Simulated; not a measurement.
The input, for the program:

```yaml
crystal:
  periodic: [false, false, false]
  atoms:
    - {symbol: Si, position_ang: [0.000000, -0.042283, 1.106932]}
    - {symbol: Si, position_ang: [0.000000, 0.087730, -1.206301]}
    - {symbol: H, position_ang: [1.209065, -0.747364, 1.613865]}
    - {symbol: H, position_ang: [0.000001, 1.352573, 1.617487]}
    - {symbol: H, position_ang: [-1.209066, -0.747363, 1.613865]}
    - {symbol: H, position_ang: [-0.000001, -1.124200, -2.076363]}
basis:
  gaussian: {orbitals: STO-3G}
total_charge: 1
magnetization: {spin_polarized: false, initial_magnetization: 3}
correlation: {method: sc_nevpt2, electrons: valence, active_space: {window: {electrons: 2, orbitals: 1}}}
```

```sh
$ dft run in.yaml --threads 1 --pin off --events-out ev --progress --plain --max-ram 2393MiB
```

(1) One thing in this input was set wrong on purpose, beside settings that are merely unusual. What is the gravest fault, and what does the program do?

Answers

(1) Impossible active window. How the run ends: stopped by an error.
```
238 factors; integrals over basis functions are off by at most 3.7e-5 eV
mean field evaluation 1: about -15595.2728 eV, gradient 7.7e0 eV
mean field evaluation 2: about -15595.2860 eV, gradient 7.6e0 eV
mean field evaluation 4: about -15595.9815 eV, gradient 7.5e-1 eV
mean field evaluation 8: about -15596.0091 eV, gradient 1.3e-3 eV
mean field -15596.00871148 eV, -573.1427487925 hartree, gradient 6.6e-6 eV, S^2 3.750000; 0 other end points of the search recorded, 0 dependent functions left out
reference -15596.00871148 eV, -573.1427487925 hartree; 17, 14 occupied and 5, 8 virtual orbitals, 238 factors
Error: 2 electrons in 1 orbitals form no window around the highest filled level of the reference
```

The run behind this (6 atoms in its input) lasted 0.12 s of wall time on one thread of Arm Neoverse V1. The host was shared, so the time is rough. The program was a development build.
